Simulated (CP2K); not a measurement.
# C3H2S (SMILES C1=CSC=1) at PM3

Aim: the vertical singlet–triplet gap of C3H2S at PM3, from 2 runs. 

The results are computed with CP2K 2026.2.

1 further run of the same task is left out (set aside as unsound or not needed).

### Step 1. Starting point

C3H2S: 6 atoms, total charge 0, spin state singlet. As SMILES, `C1=CSC=1`. Geometry: relaxed at GFN2-xTB.

Bond lengths: C1–C2 1.322 Å, C2–S3 1.876 Å, C1–C4 1.321 Å, S3–C4 1.876 Å, C2–H5 1.064 Å, C4–H6 1.064 Å. Angles: C1–C2–S3 74.3°, C2–C1–C4 131.5°, C2–S3–C4 79.9°, C1–C4–S3 74.3°, C1–C2–H5 137.4°, S3–C2–H5 124.9°, C1–C4–H6 138.0°, S3–C4–H6 125.3°.

### Step 2. A single-point energy at PM3

qs.inp reads:

```
&GLOBAL
 PROJECT qs
 RUN_TYPE ENERGY
 PRINT_LEVEL MEDIUM
&END GLOBAL

&FORCE_EVAL
 METHOD QS
 &DFT
  &QS
   METHOD PM3
   EPS_DEFAULT 1.0E-10
   &SE
    &COULOMB
     CUTOFF [angstrom] 50
     RC_RANGE [angstrom] 0
    &END COULOMB
    &EXCHANGE
     CUTOFF [angstrom] 50
     RC_RANGE [angstrom] 0
    &END EXCHANGE
   &END SE
  &END QS
  &POISSON
   PERIODIC NONE
   POISSON_SOLVER ANALYTIC
  &END POISSON
  &SCF
   SCF_GUESS ATOMIC
   EPS_SCF 1.0E-07
   MAX_SCF 30
   &OT
    MINIMIZER CG
    PRECONDITIONER FULL_ALL
   &END OT
   &OUTER_SCF
    EPS_SCF 1.0E-07
    MAX_SCF 5
   &END OUTER_SCF
  &END SCF
  &PRINT
   &MOMENTS
    PERIODIC F
    REFERENCE COM
    MAX_MOMENT 1
   &END MOMENTS
   &MO_CUBES
    NLUMO 5
    NHOMO -1
    WRITE_CUBE F
   &END MO_CUBES
   &HIRSHFELD OFF
   &END HIRSHFELD
  &END PRINT
 &END DFT
 &SUBSYS
  &CELL
   ABC 14.4 13.9 15.2
   PERIODIC NONE
  &END CELL
  &COORD
   C      7.627160     7.201030     7.734935
   C      7.883880     6.169490     6.948415
   S      6.022740     6.175460     7.187815
   C      6.492030     7.666200     8.226275
   H      8.377260     5.994050     6.022065
   H      6.081790     7.905950     9.177935
  &END COORD
 &END SUBSYS
&END FORCE_EVAL
```

Launch:

```bash
$ OMP_NUM_THREADS=1 cp2k.psmp -i qs.inp -o qs.out
```

Log:

```text
CP2K| version string:                                       CP2K version 2026.2
 CP2K| Input file name                                                    qs.inp

 GLOBAL| Basis set file name                                           BASIS_SET
 GLOBAL| Potential file name                                           POTENTIAL
 GLOBAL| Coordinate file name                                      __STD_INPUT__
 GLOBAL| Method name                                                        CP2K
 GLOBAL| Project name                                                         qs
 GLOBAL| Run type                                                         ENERGY
 GLOBAL| FFT library                                                       FFTW3
 GLOBAL| Diagonalization library                                       ScaLAPACK
 GLOBAL| Global print level                                               MEDIUM
 GLOBAL| Total number of message passing processes                             1
 GLOBAL| Number of threads for this process                                    1
 GLOBAL| CPU model name                                                  UNKNOWN

 CELL| Volume [angstrom^3]:                                          3042.432000
 CELL| Vector a [angstrom]:      14.400     0.000     0.000   |a| =    14.400000
 CELL| Vector b [angstrom]:       0.000    13.900     0.000   |b| =    13.900000
 CELL| Vector c [angstrom]:       0.000     0.000    15.200   |c| =    15.200000
 CELL| Angle (b,c), alpha [degree]:                                    90.000000
 CELL| Angle (a,c), beta  [degree]:                                    90.000000
 CELL| Angle (a,b), gamma [degree]:                                    90.000000
 CELL| Numerically orthorhombic:                                             YES
 CELL| Periodicity                                                          NONE

 GENERATE|  Preliminary Number of Bonds generated:                             0
 GENERATE|  Achieved consistency in connectivity generation.

                                   2008 - 2015

 SEMIEMPIRICAL|                             Coulomb Integral cutoff/taper values
 SEMIEMPIRICAL| Cutoff [a.u.]                                             94.486
 SEMIEMPIRICAL| Taper  [a.u.]                                             94.486
 SEMIEMPIRICAL| Range  [a.u.]                                              0.000

 SEMIEMPIRICAL|                            Exchange Integral cutoff/taper values
 SEMIEMPIRICAL| Cutoff [a.u.]                                             94.486
 SEMIEMPIRICAL| Taper  [a.u.]                                             94.486
 SEMIEMPIRICAL| Range  [a.u.]                                              0.000

 ATOMIC KIND INFORMATION

  1. Atomic kind: C                                     Number of atoms:       3

     Orbital Basis Set                                             Carbon_STO-6G

       Number of orbital shell sets:                                           2
       Number of orbital shells:                                               2
       Number of primitive Cartesian functions:                               12
       Number of Cartesian basis functions:                                    4
       Number of spherical basis functions:                                    4
       Norm type:                                                              2

     AE Potential information for                                         Carbon
       Gaussian exponent of the core charge distribution:               3.373250
       Electronic configuration (s p d ...):                       2   2   0   0

  2. Atomic kind: S                                     Number of atoms:       1

     Orbital Basis Set                                             Sulfur_STO-6G

       Number of orbital shell sets:                                           2
       Number of orbital shells:                                               2
       Number of primitive Cartesian functions:                               12
       Number of Cartesian basis functions:                                    4
       Number of spherical basis functions:                                    4
       Norm type:                                                              2

     AE Potential information for                                         Sulfur
       Gaussian exponent of the core charge distribution:               1.922338
       Electronic configuration (s p d ...):                       2   4   0   0

  3. Atomic kind: H                                     Number of atoms:       2

     Orbital Basis Set                                           Hydrogen_STO-6G

       Number of orbital shell sets:                                           1
       Number of orbital shells:                                               1
       Number of primitive Cartesian functions:                                6
       Number of Cartesian basis functions:                                    1
       Number of spherical basis functions:                                    1
       Norm type:                                                              2

     AE Potential information for                                       Hydrogen
       Gaussian exponent of the core charge distribution:              12.500000
       Electronic configuration (s p d ...):                       1   0   0   0

 MOLECULE KIND INFORMATION

 All atoms are their own molecule, skipping detailed information

 TOTAL NUMBERS AND MAXIMUM NUMBERS

  Total number of            - Atomic kinds:                                   3
                             - Atoms:                                          6
                             - Shell sets:                                    10
                             - Shells:                                        10
                             - Primitive Cartesian functions:                 60
                             - Cartesian basis functions:                     18
                             - Spherical basis functions:                     18

  Maximum angular momentum of the orbital basis functions:                     1

 MODULE QUICKSTEP: ATOMIC COORDINATES IN ANGSTROM

   Atom Kind Element         X             Y             Z       Z(eff)     Mass
      1    1 C     6      7.627160      7.201030      7.734935   4.0000  12.0107
      2    1 C     6      7.883880      6.169490      6.948415   4.0000  12.0107
      3    2 S    16      6.022740      6.175460      7.187815   6.0000  32.0650
      4    1 C     6      6.492030      7.666200      8.226275   4.0000  12.0107
      5    3 H     1      8.377260      5.994050      6.022065   1.0000   1.0079
      6    3 H     1      6.081790      7.905950      9.177935   1.0000   1.0079

 SCF PARAMETERS         Density guess:                                    ATOMIC
                        --------------------------------------------------------
                        max_scf:                                              30
                        max_scf_history:                                       0
                        max_diis:                                              4
                        --------------------------------------------------------
                        eps_scf:                                        1.00E-07
                        eps_scf_history:                                0.00E+00
                        eps_diis:                                       0.00E+00
                        eps_eigval:                                     1.00E-05
                        --------------------------------------------------------
                        level_shift [a.u.]:                             0.000000
                        --------------------------------------------------------
                        Outer loop SCF in use
                        No variables optimised in outer loop
                        eps_scf                                         1.00E-07
                        max_scf                                                5
                        No outer loop optimization
                        step_size                                       5.00E-01

 PW_GRID| Information for grid number                                          1
 PW_GRID| Cutoff [a.u.]                                                      1.0
 PW_GRID| spherical cutoff:                                                   NO
 PW_GRID|   Bounds   1             -7       7                Points:          15
 PW_GRID|   Bounds   2             -6       5                Points:          12
 PW_GRID|   Bounds   3             -7       7                Points:          15
 PW_GRID| Volume element (a.u.^3)   7.604         Volume (a.u.^3)     20531.3491
 PW_GRID| Grid span                                                    FULLSPACE

 POISSON| Solver                                                        ANALYTIC
 POISSON| Periodicity                                                       NONE

 Extrapolation method: initial_guess

 Number of electrons:                                                         20
 Number of occupied orbitals:                                                 10
 Number of molecular orbitals:                                                10

 Number of orbital functions:                                                 18
 Number of independent orbital functions:                                     18

 SCF WAVEFUNCTION OPTIMIZATION

  ----------------------------------- OT ---------------------------------------
  Minimizer      : CG                  : conjugate gradient
  Preconditioner : FULL_ALL            : diagonalization, state selective
  Precond_solver : DEFAULT
  Line search    : 2PNT                : 2 energies, one gradient
  stepsize       :    0.15000000                  energy_gap     :    0.08000000
  eps_taylor     :   0.10000E-15                  max_taylor     :             4
  ----------------------------------- OT ---------------------------------------

  Step     Update method      Time    Convergence         Total energy    Change
  ------------------------------------------------------------------------------
     1 OT CG       0.15E+00    0.0     0.37025729       -16.8267378870 -1.68E+01
     - OT LS       0.16E+00    0.0                      -18.8212342059
     2 OT CG       0.16E+00    0.0     0.36080265       -18.7152451143 -1.89E+00
     - OT LS       0.40E-01    0.0                      -17.0218204788
     3 OT CG       0.40E-01    0.0     0.36481364       -18.8183942133 -1.03E-01
     - OT LS       0.10E+00    0.0                      -19.5604909531
     4 OT CG       0.10E+00    0.0     0.25294909       -19.7524223022 -9.34E-01
     - OT LS       0.67E-01    0.0                      -19.9203288332
     5 OT CG       0.67E-01    0.0     0.24512168       -20.0104791253 -2.58E-01
     - OT LS       0.78E-01    0.0                      -20.4235130649
[... 45 lines of this table left out ...]
     - OT LS       0.17E+00    0.0                      -20.7792346831
    29 OT CG       0.17E+00    0.0     0.00350340       -20.7792365119 -1.70E-04
     - OT LS       0.11E+00    0.0                      -20.7793186951
    30 OT CG       0.11E+00    0.0     0.00292450       -20.7793559737 -1.19E-04

  Leaving inner SCF loop after reaching    30 steps.

  Core-core repulsion energy [eV]:                           1014.56017085001872
  Core Hamiltonian energy [eV]:                              -865.73638329576715
  Two-electron integral energy [eV]:                        -1428.51763849179019
  Electronic energy [eV]:                                   -1579.99520254166214

  Total energy [eV]:                                         -565.43503169164353

  Atomic reference energy [eV]:                               572.91969511252285
  Heat of formation [kcal/mol]:                               172.60045249795289

  outer SCF iter =    1 RMS gradient =   0.29E-02 energy =        -20.7793559737

  ----------------------------------- OT ---------------------------------------
  Minimizer      : CG                  : conjugate gradient
  Preconditioner : FULL_ALL            : diagonalization, state selective
  Precond_solver : DEFAULT
  Line search    : 2PNT                : 2 energies, one gradient
  stepsize       :    0.15000000                  energy_gap     :    0.08000000
  eps_taylor     :   0.10000E-15                  max_taylor     :             4
  ----------------------------------- OT ---------------------------------------

  Step     Update method      Time    Convergence         Total energy    Change
  ------------------------------------------------------------------------------
     1 OT CG       0.15E+00    0.0     0.00383251       -20.7794556784 -9.97E-05
     - OT LS       0.52E+00    0.0                      -20.7797945271
     2 OT CG       0.52E+00    0.0     0.00166821       -20.7801341549 -6.78E-04
     - OT LS       0.65E+00    0.0                      -20.7802889557
     3 OT CG       0.65E+00    0.0     0.00092722       -20.7802955837 -1.61E-04
     - OT LS       0.51E+00    0.0                      -20.7803312900
     4 OT CG       0.51E+00    0.0     0.00045042       -20.7803344909 -3.89E-05
     - OT LS       0.33E+00    0.0                      -20.7803387128
     5 OT CG       0.33E+00    0.0     0.00015740       -20.7803404757 -5.98E-06
     - OT LS       0.44E+00    0.0                      -20.7803413902
[... 11 lines of this table left out ...]
     - OT LS       0.43E+00    0.0                      -20.7803415416
    12 OT CG       0.43E+00    0.0     0.00000020       -20.7803415416 -9.81E-12
     - OT LS       0.35E+00    0.0                      -20.7803415416
    13 OT CG       0.35E+00    0.0     0.00000008       -20.7803415416 -1.26E-12

  *** SCF run converged in    13 steps ***

  Core-core repulsion energy [eV]:                           1014.56017085001872
  Core Hamiltonian energy [eV]:                              -865.67141254278749
  Two-electron integral energy [eV]:                        -1428.70121733059182
  Electronic energy [eV]:                                   -1580.02202120808329

  Total energy [eV]:                                         -565.46185035806468

  Atomic reference energy [eV]:                               572.91969511252285
  Heat of formation [kcal/mol]:                               171.98199930916039

  outer SCF iter =    2 RMS gradient =   0.75E-07 energy =        -20.7803415416
  outer SCF loop converged in   2 iterations or   84 steps

 POPULATION ANALYSIS

  # Atom   Element   Kind        Atomic population                    Net charge
       1      C         1                 4.082481                     -0.082481
       2      C         1                 4.192662                     -0.192662
       4      C         1                 4.192753                     -0.192753
       3      S         2                 5.875941                      0.124059
       5      H         3                 0.828688                      0.171312
       6      H         3                 0.827475                      0.172525
 # Total charge                          20.000000                      0.000000

 SE_DIPOLE| Dipole type                                             non-periodic
 SE_DIPOLE| Moment [a.u.]          -0.12039768      -0.09099470      -0.04378415
 SE_DIPOLE| Moment [Debye]         -0.30602036      -0.23128544      -0.11128821
 SE_DIPOLE| Derivative [a.u.]       0.00000000       0.00000000       0.00000000

 *** WARNING in qs_scf_post_se.F:140 :: Printing of MO cube files not ***
 *** implemented for Semi-Empirical method.                           ***

 ENERGY| Total FORCE_EVAL ( QS ) energy [hartree]            -20.780341541572227

 MEMORY| Estimated peak process memory [MiB]                                 138

 -------------------------------------------------------------------------------
 ----                             MULTIGRID INFO                            ----
 -------------------------------------------------------------------------------
 total grid count     :           930              cutoff [a.u.]            1.00

 -------------------------------------------------------------------------------
 -                                                                             -
 -                                T I M I N G                                  -
 -                                                                             -
 -------------------------------------------------------------------------------
 SUBROUTINE                       CALLS  ASD         SELF TIME        TOTAL TIME
                                MAXIMUM       AVERAGE  MAXIMUM  AVERAGE  MAXIMUM
 CP2K                                 1  1.0    0.004    0.004    0.713    0.713
 qs_energies                          1  2.0    0.000    0.000    0.702    0.702
 scf_env_do_scf                       1  3.0    0.000    0.000    0.699    0.699
 scf_env_do_scf_inner_loop           84  4.0    0.006    0.006    0.685    0.685
 qs_scf_new_mos                      84  5.0    0.001    0.001    0.618    0.618
 qs_scf_loop_do_ot                   84  6.0    0.001    0.001    0.617    0.617
 ot_scf_mini                         84  7.0    0.001    0.001    0.578    0.578
 dbcsr_multiply_generic            1287 10.1    0.034    0.034    0.536    0.536
 ot_mini                             84  8.0    0.001    0.001    0.313    0.313
 qs_ot_get_derivative                43  9.0    0.000    0.000    0.266    0.266
 make_m2s                          2574 11.1    0.017    0.017    0.212    0.212
 qs_ot_get_p                         86  8.0    0.001    0.001    0.194    0.194
 multiply_cannon                   1287 11.1    0.096    0.096    0.160    0.160
 qs_ot_get_derivative_diag           29 10.0    0.001    0.001    0.125    0.125
 make_images                       2574 12.1    0.039    0.039    0.113    0.113
 -------------------------------------------------------------------------------

 -------------------------------------------------------------------------------
```

Run time: 1.1 s. Hardware: 1 thread of Arm Neoverse N1, shared host; peak memory 0.14 GiB.

(Continued in part 2 of 2.)
